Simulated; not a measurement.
in.yaml

```yaml
crystal:
  periodic: [false, false, false]
  atoms:
    - {symbol: B, position_ang: [0.000000, -0.720350, 0.000000]}
    - {symbol: Cl, position_ang: [0.000000, 0.136941, -1.507441]}
    - {symbol: Cl, position_ang: [0.000000, 0.136941, 1.507441]}
    - {symbol: H, position_ang: [0.000000, -1.907074, 0.000000]}
basis:
  gaussian: {orbitals: cc-pVDZ}
total_charge: 1
magnetization: {spin_polarized: true, initial_magnetization: 1}
hamiltonian: {xc: {name: B3LYP}}
correlation: {method: ccsd, electrons: outside_noble_gas}
```

```sh
$ dft run in.yaml --threads 1 --pin off --events-out ev --progress --plain --max-ram 2393MiB
```

Roughly how long does this take on 1 thread of Arm Neoverse V1, shared host, and how much host memory?

10 s wall and 0.17 GiB.

```
563 factors; integrals over basis functions are off by at most 1.2e-3 eV
mean field evaluation 1: about -25727.9702 eV, gradient 1.4e1 eV
mean field evaluation 2: about -25728.1061 eV, gradient 1.4e1 eV
mean field evaluation 4: about -25729.2641 eV, gradient 2.8e0 eV
mean field evaluation 8: about -25729.3058 eV, gradient 8.1e-2 eV
mean field evaluation 16: about -25729.3059 eV, gradient 2.0e-5 eV
mean field evaluation 32: about -25729.3050 eV, gradient 2.1e-1 eV
mean field evaluation 64: about -25729.3050 eV, gradient 2.1e-1 eV
mean field -25729.41650210 eV, -945.5386164272 hartree, gradient 9.0e-7 eV, S^2 0.754151; 7 other end points of the search recorded, 0 dependent functions left out
11 core orbitals not correlated: weight in the atoms' cores, before any rotation towards them, 1.000 or more for the frozen orbitals, at most 0.000 for the correlated occupied ones
reference -25684.81564415 eV, -943.8995651292 hartree; 9, 8 occupied and 35, 36 virtual orbitals, 563 factors
second order -10.15499947 eV of doubles, -0.26892889 eV of singles
cycle   1  -10.44491936 eV  change    -1.1e0 eV  update   7.2e-2
cycle   2  -10.79058611 eV  change   -3.5e-1 eV  update   2.2e-2
cycle   3  -10.83761234 eV  change   -4.7e-2 eV  update   8.2e-3
cycle   4  -10.83616782 eV  change    1.4e-3 eV  update   3.0e-3
cycle   5  -10.83470677 eV  change    1.5e-3 eV  update   1.3e-3
cycle   6  -10.83456781 eV  change    1.4e-4 eV  update   4.8e-4
cycle   7  -10.83462502 eV  change   -5.7e-5 eV  update   2.5e-4
cycle   8  -10.83462781 eV  change   -2.8e-6 eV  update   1.4e-4
cycle   9  -10.83462774 eV  change    6.4e-8 eV  update   5.8e-5
cycle  10  -10.83464623 eV  change   -1.8e-5 eV  update   1.7e-5
cycle  11  -10.83464554 eV  change    6.9e-7 eV  update   6.8e-6
cycle  12  -10.83464650 eV  change   -9.7e-7 eV  update   2.4e-6
WARN: these amplitudes may be one of several solutions (largest doubles amplitude 0.06, level shift 3.65 eV)
Total energy: -25695.65029065 eV, -944.2977310442 hartree
```
